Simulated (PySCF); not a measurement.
Species: CH$_{3}$N (charge 0, singlet). SMILES: C=N
Geometry from a B3LYP-D3(BJ)/def2-TZVP (unnamed code) optimisation:
```
C
N 1 1.2631
H 2 1.0217 1 111.31
H 1 1.0903 2 118.89 3 -180.00
H 1 1.0949 4 116.21 2 -180.00
```
Charge 0, spin multiplicity 1.

Dispersion corrections to the total energy (kcal/mol) from the dftd3 and dftd4 libraries through PySCF: D3(BJ) without and D4 with the three-body term, each with the damping fitted for the functional named.

```
functional  D3(BJ)     D4
----------  ------  -----
PW6B95       -0.43  -0.77
LC-wPBE      -0.90  -0.93
TPSSh        -1.17  -1.04
B2PLYP       -0.78    ___
BP86         -1.52  -1.05
TPSS           ___  -1.16
CAM-B3LYP    -0.71    ___
```

**Question.** What belongs in the gaps?

**Answer.** 
- B2PLYP, D4: -0.58
- TPSS, D3(BJ): -1.32
- CAM-B3LYP, D4: -0.67
